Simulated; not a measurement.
Input:

```yaml
crystal:
  periodic: [false, false, false]
  atoms:
    - { symbol: Si, position_ang: [0.457886, 0.241816, -0.084959] }
    - { symbol: H, position_ang: [0.233239, -0.267981, 1.274299] }
    - { symbol: H, position_ang: [1.922733, 0.418123, -0.260858] }
    - { symbol: H, position_ang: [-0.1971, 1.549659, -0.278945] }
    - { symbol: H, position_ang: [-0.001462, -0.749463, -1.080955] }
    - { symbol: O, position_ang: [-2.242256, -0.337022, 0.763753] }
    - { symbol: Al, position_ang: [-3.639411, -1.111135, 0.189901] }
    - { symbol: H, position_ang: [-3.990542, -2.562, 0.697332] }
    - { symbol: H, position_ang: [-4.511603, -0.314866, -0.843454] }
    - { symbol: H, position_ang: [-1.599185, -0.60533, 1.432387] }
basis:
  gaussian: { orbitals: def2-SVP }
hamiltonian:
  xc: hf
relax:
  f_tol: 0.03
  max_steps: 50
```

Launched with:

```bash
$ dft run input.yaml --threads 1 --pin off --max-ram 2048MiB --backend cpu --events-out ev --progress --plain --runs-dir out
```

Hardware: 1 thread of Arm Neoverse V1, with other jobs on the host.

**Question.** Roughly how long does this run take, and how much memory?

**Answer.** 35 s, with a peak of 0.12 GiB, for 25 ionic steps.
